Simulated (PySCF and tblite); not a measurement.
Results of a calculation; reference values are marked as such.
System: C4H7O (charge +1), numbered as in [CH2:1]=[CH:2][CH+:3][O:4][CH3:5].

The path came from a restrained scan, a climbing-image band and a saddle search at GFN2-xTB; energies are PBE0/pcSseg-1 + D3(BJ)//B3LYP-D3(BJ)/def2-SVP, thermal terms GFN2-xTB. Rate constants are transition-state-theory values, counting equivalent paths, without tunnelling. (PySCF 2.14 with density fitting, tblite 0.8.)

The ion is treated without a counter-ion.

**Question.** How high is the barrier to the rotation about the C2–C3 bond (torsion C1–C2–C3–O4 from 180° to 360°, rising), through which structure does it pass, and what rate follows at 298 K?

**Answer.** The electronic barrier is 16.5 kcal/mol and ΔG‡(298 K) 15.8 kcal/mol, over a C1 saddle with an imaginary mode of 299i cm⁻¹ (GFN2-xTB). With 2 equivalent paths, k is 30 s⁻¹, a mean lifetime of the start of 33 ms against this motion. The end lies 2.1 kcal/mol above the start in free energy.
